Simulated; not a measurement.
Input file:

```yaml
crystal:
  periodic: [false, false, false]
  atoms:
    - { symbol: B, position_ang: [0.0, 0.0, 0.0] }
    - { symbol: H, position_ang: [0.0, 0.0, 1.54] }
    - { symbol: C, position_ang: [1.3856, 0.0, -0.8] }
    - { symbol: H, position_ang: [1.7152, -1.0462, -0.9702] }
    - { symbol: H, position_ang: [1.2491, 0.508, -1.7774] }
    - { symbol: H, position_ang: [2.1552, 0.5381, -0.2082] }
    - { symbol: H, position_ang: [-1.0305, 0.0, -0.595] }
    - { symbol: Cl, position_ang: [0.0968, 2.0475, 0.6811] }
    - { symbol: H, position_ang: [0.0414, 0.8758, 1.6586] }
basis:
  gaussian: { orbitals: def2-SVP }
hamiltonian:
  xc: revpbe
  dispersion: d4
relax:
  f_tol: 0.15
  max_steps: 25
  restrain:
    - { distance: [0, 7], at: 1.86, k: 30.0 }
    - { distance: [8, 1], at: 0.66, k: 30.0 }
    - { distance: [0, 1], at: 2.39, k: 30.0 }
    - { distance: [8, 7], at: 2.57, k: 30.0 }
```

Command:

```bash
$ dft run input.yaml --threads 1 --pin off --max-ram 2048MiB --backend cpu --events-out ev --progress --plain --runs-dir out
```

Hardware: 1 thread of Arm Neoverse V1, on a shared host.

Task: Roughly how long does this run take, and how much memory?

Result: 22 s, with a peak of 0.13 GiB, for 10 ionic steps.
